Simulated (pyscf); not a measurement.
O=Hf=O + methane (CH₄) → H₃C–O–HfH=O (addition across a multiple bond or ene-type step; singlet surface; C–H broken, H–Hf, C–O formed). PySCF, gas phase, ωB97X-D3(BJ)/def2-SVP geometries. MP2 and CC: frozen core, UHF for open shells. ΔMP2 is the change of the MP2 total energy from the triple- to the quadruple-zeta basis. Energies in eV from the separated reactants.

```tsv
level	barrier	reaction energy
ωB97X-D3(BJ)/def2-TZVP	2.12	-1.32
PBE/def2-TZVP	1.86	-0.91
M06-2X/def2-TZVP	2.10	-1.34
HF/def2-TZVP	2.75	-1.71
MP2/def2-QZVPP	?	-0.83
CCSD(T)/def2-TZVPP	2.00	-1.18
CCSD(T)/def2-TZVPP + ΔMP2(QZVPP)	?	?
```

### Question
Some entries are withheld; supply them.

### Answer

- MP2/def2-QZVPP, barrier: 2.22
- CCSD(T)/def2-TZVPP + ΔMP2(QZVPP), barrier: 2.01
- CCSD(T)/def2-TZVPP + ΔMP2(QZVPP), reaction energy: -1.15

On the reactant side the descent ends in a bound adduct (not fully relaxed), 0.66 eV under the separated species and 2.78 eV under the saddle at ωB97X-D3(BJ)/def2-TZVP. H₃C–O–HfH=O lies 0.85 eV over its isomer H₃C–Hf(=O)–OH (electronic energy, ωB97M-D3(BJ)/def2-TZVP). This is the saddle that the search found; another between the same sides may lie lower. The CCSD(T) − MP2 part came from the unnamed code, without density fitting, on the same reference. The frozen core leaves the outer d or s,p core shells of the metals and heavy elements correlated in the MP2 and CC values, and def2-TZVPP describes them poorly, which can shift differences by a few kcal/mol. Elements past Kr carry the def2 core potentials, without spin-orbit coupling.
